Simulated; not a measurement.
## Ligand exchange: MgH(SH) + C3H8S2 → Mg(SH)2 + C3H8S

Species: MgH(SH), singlet; C3H8S2 (1,3-propanedithiol) `SCCCS`, singlet; Mg(SH)2, singlet; C3H8S (1-propanethiol) `CCCS`, singlet. The partners trade H for SH: Mg–H and C–SH bonds give way to Mg–SH and C–H.

Shapes, held fixed at every level: PBE0-D4/def2-TZVP. Flexible molecules stand in one conformer, not always the lowest. Programs: an electronic-structure code. Electronic energies: no zero-point or thermal term.

(1) Estimate ΔE of this reaction.

## Answers

(1) The highest level, CCSD(T)/def2-TZVPP, gives ΔE = -180.6 kJ/mol; the levels span -186.5 to -175.7. The column of differences is taken from that level and isn't an error. No measured value is set beside it here. Correlated rows may include outer-core shells of Mg, which these sets cover unevenly. Core time is wall time times threads, on shared x86 and Arm servers, and rough.

| level | kind | ΔE (kJ/mol) | less CCSD(T)/def2-TZVPP | core time (sum over the molecules) |
| --- | --- | --- | --- | --- |
| PBE-D4/def2-TZVPP | GGA | -175.7 | +4.9 | 27 s |
| r2SCAN-D4/def2-TZVPP | meta-GGA | -186.5 | -5.9 | 51 s |
| B3LYP-D4/def2-TZVPP | global hybrid | -179.4 | +1.2 | 56 s |
| PBE0-D4/def2-TZVPP | global hybrid | -179.8 | +0.8 | 31 s |
| wB97M-V/def2-TZVPP | range-separated hybrid | -178.2 | +2.4 | 1.9 min |
| wB97X-V/def2-TZVPP | range-separated hybrid | -176.6 | +4.0 | 77 s |
| CCSD(T)/def2-TZVPP | coupled cluster or CI | -180.6 | 0.0 | 16 min |

Timing: 32 timed runs behind this (inputs of 4 to 13 atoms) took 0.65 s to 2 min of wall time each (median 3 s), on 1 to 4 threads of various Arm Neoverse and Intel Xeon processors (where recorded). For example: PBE-D4/def2-TZVPP single point (4 runs), 0.65 to 2 s each on 2 to 4 threads; CCSD(T)/def2-TZVPP single point (4 runs), 2.3 to 72 s each on 2 to 4 threads. Each time covers all that its run computed. Some hosts were shared, and the program was a development build.
